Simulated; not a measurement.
Reactions of C5H5N, SMILES `C=C/C=C/C#N`.

Calculated with an electronic-structure code (gas phase, PBE0-D4/def2-TZVP geometries, no zero-point term in ΔE). CCSD(T)/CBS is the MP2 limit (def2-TZVPP, def2-QZVPP) plus CCSD(T) − MP2 in def2-TZVPP, frozen cores. This one scheme is used for every species, atoms too. Double bonds are as drawn, so ΔE can hold a change between cis and trans. DFT in def2-TZVPP. Open shells (•) are unrestricted, without spin–orbit coupling. Spin–orbit coupling would lower the free atoms: a little for C. Each species was taken in one conformer, which may not be the lowest.

```csv
reaction,ωB97M-V (kJ/mol),CCSD(T)/CBS(def2) (kJ/mol)
`C=C/C=C/C#N` + `C#N` → `N#C/C=C/C#N` + `C=C`,16,19
`C=C/C=C/C#N` → `C#CCNC#C`,265,270
`C=C/C=C/C#N` → 5 C• + 5 H• + N•,5080,5052
`C=C/C=C/C#N` → `c1ccncc1`,-124,-112
`C=C/C=C/C#N` + CH₄ → `C/C=C/C#N` + `C=C`,29,32
```

Largest T1 diagnostic: 0.014, for `C#N`.

Wall times of runs on species here: PBE0-D4/def2-TZVP vibrational analysis (7 runs), 1.7 s to 4.3 min each. They ran on 2 to 4 threads of various AMD EPYC, Arm Neoverse and Intel Xeon processors (where recorded). Some shared hosts; development build.
